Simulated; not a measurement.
# CH3BCl+: structure from calculated spectroscopic constants

These gas-phase data were calculated for one isomer of CH3BCl+ at PBE-D3(BJ)/def2-SVP (harmonic, unscaled wavenumbers; equilibrium rotational constants with average atomic masses):

| Property | Result |
| --- | --- |
| rotational constants | 47.26, 5.903, 5.506 GHz |
| all wavenumbers above 1500 cm⁻¹ | 3018, 2581, 2496 |

Candidates:

(1) `C[B+]Cl`, a singlet
(2) `B[CH+]Cl`, a singlet

Q: Assign the data to one candidate and say why.

A: Candidate (2). The band at 2581 cm⁻¹ lies where the B–H stretch is expected; (1) has no mode between 2350 and 2900 cm⁻¹.

The same quantities for all candidates:

```tsv
	rotational constants (GHz)	wavenumbers above 1500 cm⁻¹	E above the lowest, PBE-D3(BJ)/def2-SVP (kcal/mol)
(1)	152.4, 4.456, 4.456	3030, 3030, 2934	0.0
(2)	47.26, 5.903, 5.506	3018, 2581, 2496	72.2
```

Each candidate is one conformer. Programs: an electronic-structure code.

Run times: 4 timed runs behind this (inputs of 6 atoms) took 5.7 to 24 s of wall time each, on one thread of Arm Neoverse V2. The hosts were shared, so the times are rough. The program was a development build.
